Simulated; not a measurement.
Input for the program: R-RI-MP2/aug-cc-pV(Q+d)Z on SiH4 (SMILES [SiH4]). Files ending in .json are basis or fitting sets from the Basis Set Exchange.

Input:
```yaml
crystal:
  periodic: [false, false, false]
  atoms:
    - {symbol: Si, position_ang: [-0.20126420, -0.10656724, 3.37989155]}
    - {symbol: H, position_ang: [-0.58975504, -1.32142809, 2.62934184]}
    - {symbol: H, position_ang: [-0.56353061, -0.31140568, 4.80520690]}
    - {symbol: H, position_ang: [-0.95630696, 1.06377846, 2.87929855]}
    - {symbol: H, position_ang: [1.25319011, 0.12701262, 3.28602047]}
basis:
  gaussian:
    orbitals: aug-cc-pV_Q+d_Z.json
    fitting: {mean_field: def2-universal-JKFIT, correlation: aug-cc-pVQZ-RIFIT.json}
magnetization: {spin_polarized: false}
correlation: {method: mp2, electrons: outside_noble_gas}
scf: {lower_state_search: off}
```

The head of its log:

```
Functional definition: HF
[...]
these checks for a lower state are left out or cut short: stability, starts, cluster_reference, orbital_swaps, neighbouring_geometries, increment
integrals: 0.20 GiB planned
200 factors; integrals over basis functions are off by at most 6.2e0 eV
mean field: 0.33 GiB planned
mean field evaluation 1: about -7925.1032 eV, gradient 1.0e1 eV
mean field evaluation 2: about -7925.7174 eV, gradient 3.2e0 eV
mean field evaluation 4: about -7925.7905 eV, gradient 8.7e-2 eV
mean field -7925.79056111 eV, -291.2674308270 hartree, gradient 1.8e-6 eV, S^2 0.000000; 0 other end points of the search recorded, 0 dependent functions left out
5 core orbitals not correlated
514 factors; their error is unknown
reference -7925.79056111 eV, -291.2674308270 hartree; 4, 4 occupied and 264, 264 virtual orbitals, 514 factors
```

### Question
Give the final energy of this run.

### Answer
-291.4214 hartree.
